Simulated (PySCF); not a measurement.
Input for PySCF (Cl⁺ held as a closed-shell singlet, an excited state; the ground state is a triplet):
```python
from pyscf import gto, scf, mp

mol = gto.M(
    atom='''
Cl    0.00000000    0.00000000    0.00000000
''',
    basis='def2-sv(p)',
    charge=1,
    verbose=5,
)

mf = scf.RHF(mol)
mf.kernel()

pt = mp.MP2(mf)
pt.kernel()
print('E(MP2) = %.10f' % pt.e_tot)
mf.analyze()
```

Q: Give the number of basis functions at the level MP2/def2-SV(P) (PySCF).

A: 18

Q: Estimate the SCF-reference HOMO energy that MP2/def2-SV(P) returns for this input.

A: -24.49 eV
